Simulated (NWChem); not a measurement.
Molecule: trifluoromethane (CHF$_{3}$); SMILES FC(F)F

Results from NWChem. The geometry was optimised at PBE0/def2-SVP. Ions are spin-unrestricted doublets at the neutral geometry. Hybrids' shares of exact exchange are those that their runs print; pure functionals count as 0. The functionals differ in more than this share.

```csv
row,share of exact exchange,ΔSCF ionisation energy minus −ε(HOMO) (eV)
PBE/def2-TZVP,0.00,4.23
B3LYP/def2-TZVP,0.20,withheld
PBE0/def2-TZVP,0.25,2.99
M06-2X/def2-TZVP,0.54,1.66
```

**Question.** Fit a straight line of the last column on the one before it, predict the withheld value, and compare with the run.

**Answer.** 
1. Means of the 3 shown rows: x = 0.263, y = 2.960. Slope Σ(x − x̄)(y − ȳ)/Σ(x − x̄)² = -0.6945/0.1461 = -4.755; intercept 4.212.
2. The shown rows scatter about the line by 0.024 (root mean square); the largest residual is -0.03, at PBE0/def2-TZVP.
3. At x = 0.20 (B3LYP/def2-TZVP; inside the shown range) the line gives 3.26.
4. The run gives 3.23, -0.03 from the line, 1.3 times the scatter. The line crosses zero at a share of 0.89, outside the shown range.
